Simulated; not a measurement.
Atom: C, net charge 0, triplet state.

Basis-set convergence of Hartree-Fock and MP2 correlation energies (hartree) with the program. Valence correlation only, unless marked. Open shells are spin-unrestricted. Spin-orbit coupling is left out. Non-relativistic.

```tsv
basis	functions	E(HF)	E(corr, MP2)
aug-cc-pVDZ	23	-37.68776	-0.05370
aug-cc-pVTZ	46	-37.69181	-0.06775
aug-cc-pVQZ	80	-37.69335	-0.07252
```

Extrapolating the two largest sets (X = 3 and 4) as X^-3: E(corr) = (64·(-0.07252) - 27·(-0.06775))/37 = -0.0760 Eh, an estimate of the basis-set limit. The largest set recovers 95.4 % of it, the smallest 70.7 %.
